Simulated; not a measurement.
The input, for the program:

```yaml
crystal:
  periodic: [false, false, false]
  atoms:
    - {symbol: Si, position_ang: [0.000000, 0.000000, 0.000000]}
    - {symbol: Mg, position_ang: [0.000000, 0.000000, 2.014000]}
basis:
  gaussian: {orbitals: cc-pVDZ}
correlation: {method: fic_mrcisd_q, electrons: outside_noble_gas, active_space: {window: {electrons: 4, orbitals: 2}}}
```

```sh
$ dft run in.yaml --threads 1 --pin off --events-out ev --progress --plain --max-ram 2393MiB
```

Output:

```
349 factors; integrals over basis functions are off by at most 1.0e-3 eV
mean field evaluation 1: about -13288.3764 eV, gradient 5.8e0 eV
mean field evaluation 2: about -13288.3978 eV, gradient 5.9e0 eV
mean field evaluation 4: about -13288.6498 eV, gradient 8.4e-1 eV
mean field evaluation 8: about -13288.6666 eV, gradient 3.5e-3 eV
mean field evaluation 16: about -13288.6687 eV, gradient 4.3e-2 eV
mean field -13288.66655425 eV, -488.3494884869 hartree, gradient 2.8e-6 eV, S^2 0.000000; 2 other end points of the search recorded, 0 dependent functions left out; unrestricted orbitals would lower it
reference -13288.66655425 eV, -488.3494884869 hartree; 13, 13 occupied and 23, 23 virtual orbitals, 349 factors
state -13288.66655425 eV, -488.3494884869 hartree
contracted CI cycle   1: correlation 0.00000000 eV, 0.0000000000 hartree, residual 1.01e1 eV
contracted CI cycle   2: correlation -3.12878630 eV, -0.1149807758 hartree, residual 1.98e0 eV
contracted CI cycle   3: correlation -3.30145398 eV, -0.1213261960 hartree, residual 8.02e-1 eV
contracted CI cycle   4: correlation -3.32975190 eV, -0.1223661254 hartree, residual 3.90e-1 eV
contracted CI cycle   5: correlation -3.33763683 eV, -0.1226558911 hartree, residual 2.28e-1 eV
contracted CI cycle   6: correlation -3.34077635 eV, -0.1227712665 hartree, residual 1.44e-1 eV
contracted CI cycle   7: correlation -3.34228677 eV, -0.1228267732 hartree, residual 1.10e-1 eV
contracted CI cycle   8: correlation -3.34301162 eV, -0.1228534112 hartree, residual 6.20e-2 eV
contracted CI cycle   9: correlation -3.34318378 eV, -0.1228597378 hartree, residual 2.54e-2 eV
contracted CI cycle  10: correlation -3.34321090 eV, -0.1228607344 hartree, residual 1.14e-2 eV
contracted CI cycle  11: correlation -3.34321841 eV, -0.1228610106 hartree, residual 6.31e-3 eV
contracted CI cycle  12: correlation -3.34322048 eV, -0.1228610865 hartree, residual 2.91e-3 eV
contracted CI cycle  13: correlation -3.34322081 eV, -0.1228610985 hartree, residual 1.04e-3 eV
contracted CI cycle  14: correlation -3.34322085 eV, -0.1228611000 hartree, residual 3.41e-4 eV
state -13288.66655425 eV, -488.3494884869 hartree; corrected -13292.53453891 eV, -488.4916343013 hartree
WARN: 2 active orbitals are nearly empty or full. The corrections depend on them more than the energy does, and are more stable in an active space without them
Total energy: -13292.53453891 eV, -488.4916343013 hartree
```

Ran on 1 thread of Arm Neoverse V2, shared host: 0.54 s wall, 0.07 GiB peak host memory.
